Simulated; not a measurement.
in.yaml

```yaml
crystal:
  periodic: [false, false, false]
  atoms:
    - {symbol: B, position_ang: [0.000000, 0.000000, 0.207806]}
    - {symbol: Be, position_ang: [0.000000, 0.000000, -1.605007]}
    - {symbol: H, position_ang: [0.000000, 0.000000, 1.397201]}
basis:
  gaussian: {orbitals: cc-pVDZ}
magnetization: {spin_polarized: false, initial_magnetization: 2}
correlation: {method: fic_mrcisd_q, electrons: outside_noble_gas, active_space: {window: {electrons: 2, orbitals: 3}}}
```

```sh
$ dft run in.yaml --threads 1 --pin off --events-out ev --progress --plain --max-ram 2393MiB
```

Output:

```
307 factors; integrals over basis functions are off by at most 1.1e-3 eV
mean field evaluation 1: about -1080.6364 eV, gradient 9.0e0 eV
mean field evaluation 2: about -1080.6672 eV, gradient 9.0e0 eV
mean field evaluation 4: about -1082.0140 eV, gradient 1.1e0 eV
mean field evaluation 8: about -1082.0337 eV, gradient 3.2e-3 eV
mean field evaluation 16: about -1082.0337 eV, gradient 4.0e-2 eV
mean field -1082.03371044 eV, -39.7640054300 hartree, gradient 9.3e-7 eV, S^2 2.000000; 2 other end points of the search recorded, 0 dependent functions left out
reference -1082.03371044 eV, -39.7640054300 hartree; 6, 4 occupied and 27, 29 virtual orbitals, 307 factors
state -1082.03371044 eV, -39.7640054300 hartree
contracted CI cycle   1: correlation 0.00000000 eV, 0.0000000000 hartree, residual 1.14e1 eV
contracted CI cycle   2: correlation -2.59212314 eV, -0.0952587685 hartree, residual 1.65e0 eV
contracted CI cycle   3: correlation -2.66843414 eV, -0.0980631461 hartree, residual 5.24e-1 eV
contracted CI cycle   4: correlation -2.67645302 eV, -0.0983578341 hartree, residual 1.81e-1 eV
contracted CI cycle   5: correlation -2.67734395 eV, -0.0983905754 hartree, residual 5.83e-2 eV
contracted CI cycle   6: correlation -2.67743462 eV, -0.0983939074 hartree, residual 1.93e-2 eV
contracted CI cycle   7: correlation -2.67744470 eV, -0.0983942780 hartree, residual 6.55e-3 eV
contracted CI cycle   8: correlation -2.67744593 eV, -0.0983943232 hartree, residual 2.18e-3 eV
contracted CI cycle   9: correlation -2.67744606 eV, -0.0983943278 hartree, residual 6.91e-4 eV
state -1082.03371044 eV, -39.7640054300 hartree; corrected -1084.90551598 eV, -39.8695423370 hartree
WARN: 1 active orbitals are nearly empty or full. The corrections depend on them more than the energy does, and are more stable in an active space without them
Total energy: -1084.90551598 eV, -39.8695423370 hartree
```

The active space holds one configuration alone, so it describes no static correlation.

Natural occupations: 1.0000 1.0000 0.0000.

Ran on 1 thread of Arm Neoverse V1, shared host: 0.51 s wall, 0.08 GiB peak host memory.
